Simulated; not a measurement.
C3H6O, SMILES C=C(C)O, vertical energies of changing the electron count

Program: an electronic-structure code through its Python package.

The cells in order, each with its output:

```python
import dft as az
from rdkit import Chem
from rdkit.Chem import AllChem
```

```python
BASIS = '6-31G*'
FUNCTIONAL = 'pbe0'
```

```python
def energy_of(molecule, charge=0, unpaired=0):
    calc = (
        molecule.calculation()
        .basis(gaussian=BASIS)
        .functional(FUNCTIONAL)
    )
    if charge:
        calc = calc.charge(charge)
    if unpaired:
        calc = calc.spin('collinear', total=unpaired)
    report = calc.run(threads=1, pin='off').report
    if report['published_state_doubts']:
        print('  doubts:', report['published_state_doubts'])
    return report['free_energy_ev']
```

```python
rd = Chem.AddHs(Chem.MolFromSmiles('C=C(C)O'))
AllChem.EmbedMolecule(rd, randomSeed=923)
AllChem.UFFOptimizeMolecule(rd)
system = az.Crystal.molecule()
for atom, xyz in zip(rd.GetAtoms(), rd.GetConformer().GetPositions()):
    system = system.atom(atom.GetSymbol(), xyz.round(5).tolist())
```

```python
parent = energy_of(system, 0, 0)
cation = energy_of(system, 1, 1)
print(f'E(N)   = {parent:.5f} eV')
print(f'E(N-1) = {cation:.5f} eV  (1 unpaired)')
print(f'vertical ionisation energy {cation - parent:.3f} eV')
```

    E(N)   = -5248.60012 eV
    E(N-1) = -5240.19559 eV  (1 unpaired)
    vertical ionisation energy 8.405 eV

At this unrelaxed geometry removing an electron costs 8.40 eV.

Notes:
- Total energies depend on the basis set; only differences at equal settings carry meaning.
- The geometry is a force-field or estimated start, not a minimum of this method, and the basis set is short of its limit. All parts are taken at fixed geometry, without zero-point energy. At an unrelaxed start these energies can be a whole eV from those at the minimum, and a small affinity can change sign.
- The whole script took 6.1 s on 1 thread of Intel(R) Xeon(R) Platinum 8259CL CPU @ 2.50GHz (Skylake/Cascade Lake), with other jobs on the host, peak memory 0.29 GiB.

(Lines on the test bed's own set-up are left out of the output.)
